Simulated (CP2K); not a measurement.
**C2F3N (cyanotrifluoromethane): GFN1-xTB**

What is the vertical ionisation energy of C2F3N (cyanotrifluoromethane) at GFN1-xTB? 

The results are computed with CP2K 2026.2.

2 further runs of the same task are left out: 2 that didn't finish.

### 1 The molecule

The species is C2F3N (6 atoms), meant as a singlet with charge 0. As SMILES, `N#CC(F)(F)F`. Geometry: relaxed at PBE0-D4/def2-TZVP.

Bond lengths: N1–C2 1.146 Å, C2–C3 1.481 Å, C3–F4 1.326 Å, C3–F5 1.326 Å, C3–F6 1.326 Å. Angles: N1–C2–C3 180.0°, C2–C3–F4 110.1°, C2–C3–F5 110.1°, C2–C3–F6 110.1°, F4–C3–F5 108.8°, F4–C3–F6 108.8°, F5–C3–F6 108.8°.

### 2 The energy at GFN1-xTB

Contents of molecule.inp:

```
&FORCE_EVAL
  METHOD Quickstep
  &DFT
    # Quickstep
    &QS
      METHOD XTB
      EPS_DEFAULT 1.0E-10
      &XTB
        GFN_TYPE TBLITE
        &TBLITE
          METHOD GFN1
        &END
        CHECK_ATOMIC_CHARGES F
      &END
    &END
    # cluster boundary conditions
    &POISSON
      PERIODIC NONE
      POISSON_SOLVER ANALYTIC
    &END
    # self-consistent field
    &SCF
      SCF_GUESS ATOMIC
      EPS_SCF 1.0E-07
      MAX_SCF 150
      ADDED_MOS 8
      &DIAGONALIZATION
        ALGORITHM STANDARD
      &END
      &MIXING
        METHOD DIRECT_P_MIXING
        ALPHA 0.4
      &END
      &SMEAR ON
        METHOD FERMI_DIRAC
        ELECTRONIC_TEMPERATURE [K] 300
      &END
    &END
    # extra output
    &PRINT
      &MOMENTS
        PERIODIC F
        REFERENCE COM
        MAX_MOMENT 1
      &END
      &MO ON
        ENERGIES T
        OCCUPATION_NUMBERS T
        NDIGITS 6
        &EACH
          QS_SCF 0
        &END
        ADD_LAST NUMERIC
      &END
      &HIRSHFELD OFF
      &END
    &END
  &END
  # structure
  &SUBSYS
    # box in angstrom
    &CELL
      ABC 10.3 10.9 10
      PERIODIC NONE
    &END
    &COORD
      UNIT bohr
      N      1.9314891    -3.2221720     1.6884703
      C      0.9187848    -1.5318120     0.7895276
      C     -0.3900395     0.6530893    -0.3726540
      F     -2.4868796    -0.1054467    -1.5161273
      F      1.0988757     1.7517761    -2.0626361
      F     -0.9924842     2.3334338     1.3863031
    &END
    &TOPOLOGY
      &CENTER_COORDINATES
      &END
    &END
  &END
&END

&GLOBAL
  PROJECT_NAME molecule
  RUN_TYPE ENERGY
  PRINT_LEVEL MEDIUM
&END
```

Launch:

```
$ OMP_NUM_THREADS=1 cp2k.psmp -i molecule.inp -o molecule.out
```

Output:

```text
CP2K| version string:                                       CP2K version 2026.2
[...]
 GLOBAL| Method name                                                        CP2K
[...]
 GLOBAL| Run type                                                         ENERGY
[...]
                             - Atoms:                                          6
[...]
                             - Spherical basis functions:                     24
[...]
 Number of electrons:                                                         34
[...]
  *** SCF run converged in    12 steps ***
[...]
  Fermi energy:                                                -0.33193120561433
[...]
 TB_DIPOLE| Moment [Debye]          0.27099059      -0.45261220       0.24049331
 TB_DIPOLE| Derivative [a.u.]       0.00000000       0.00000000       0.00000000
[...]
 ENERGY| Total FORCE_EVAL ( QS ) energy [hartree]            -22.796790123038168
[...]
```

It took 0.99 s on 1 thread of Intel Xeon 6975P-C (Granite Rapids), shared host; peak memory 0.23 GiB.

### 3 The doublet cation at the same level

Contents of molecule.inp:

```
&global
    project molecule
    run_type ENERGY
    print_level MEDIUM
&end global

&force_eval
    method Quickstep
    &dft
        charge 1
        multiplicity 2
        uks T
        &qs
            method XTB
            eps_default 1.0E-10
            &xtb
                gfn_type TBLITE
                &tblite
                    method GFN1
                &end tblite
                check_atomic_charges F
            &end xtb
        &end qs
        # isolated system
        &poisson
            periodic NONE
            poisson_solver ANALYTIC
        &end poisson
        # self-consistent field
        &scf
            scf_guess ATOMIC
            eps_scf 1.0E-07
            max_scf 150
            added_mos 8
            &diagonalization
                algorithm STANDARD
            &end diagonalization
            &mixing
                method DIRECT_P_MIXING
                alpha 0.4
            &end mixing
            &smear ON
                method FERMI_DIRAC
                electronic_temperature [K] 300
                fixed_magnetic_moment 1.0
            &end smear
        &end scf
        &print
            &moments
                periodic F
                reference COM
                max_moment 1
            &end moments
            &mo ON
                energies T
                occupation_numbers T
                ndigits 6
                &each
                    qs_scf 0
                &end each
                add_last NUMERIC
            &end mo
            &hirshfeld OFF
            &end hirshfeld
        &end print
    &end dft
    # structure
    &subsys
        &cell
            abc [angstrom] 10.3 10.9 10
            periodic NONE
        &end cell
        &coord
            UNIT bohr
            N      1.9314891    -3.2221720     1.6884703
            C      0.9187848    -1.5318120     0.7895276
            C     -0.3900395     0.6530893    -0.3726540
            F     -2.4868796    -0.1054467    -1.5161273
            F      1.0988757     1.7517761    -2.0626361
            F     -0.9924842     2.3334338     1.3863031
        &end coord
        &topology
            &center_coordinates
            &end center_coordinates
        &end topology
    &end subsys
&end force_eval
```

Launch:

```
$ OMP_NUM_THREADS=1 cp2k.psmp molecule.inp > molecule.out
```

Output:

```text
CP2K| version string:                                       CP2K version 2026.2
[...]
 GLOBAL| Method name                                                        CP2K
[...]
 GLOBAL| Run type                                                         ENERGY
[...]
                             - Atoms:                                          6
[...]
                             - Spherical basis functions:                     24
[...]
 Number of electrons:                                                         17
[...]
  *** SCF run converged in    18 steps ***
[...]
  Fermi energy:                                                -0.73814390436923
[...]
 TB_DIPOLE| Moment [Debye]          1.78420035      -2.97847668       1.58407710
 TB_DIPOLE| Derivative [a.u.]       0.00000000       0.00000000       0.00000000
[...]
 ENERGY| Total FORCE_EVAL ( QS ) energy [hartree]            -22.115850597919454
[...]
```

Wall time 0.95 s (1 thread of Intel Xeon 6975P-C (Granite Rapids), shared host); peak memory 0.23 GiB.

### 4 What came out

Level: GFN1-xTB.

```
                                                quantity         value
                             singlet C2F3N: total energy  -22.79679 Eh
singlet C2F3N: dipole moment (from atomic charges alone)        0.58 D
                              singlet C2F3N: HOMO energy     -14.67 eV
                              singlet C2F3N: LUMO energy      -8.14 eV
                            singlet C2F3N: HOMO–LUMO gap       6.53 eV
                            doublet cation: total energy  -22.11585 Eh
      doublet cation: HOMO energy (highest over α and β)     -22.74 eV
       doublet cation: LUMO energy (lowest over α and β)     -22.37 eV
      vertical ionisation energy (to the doublet cation)     18.529 eV
```

The vertical ionisation energy comes to 18.53 eV (427 kcal/mol). xTB total energies overstate such differences by several eV unless an empirical shift is taken off; none is applied here. The dipole (singlet C2F3N) comes from point charges on the atoms alone, without atomic dipoles, so it is partial.
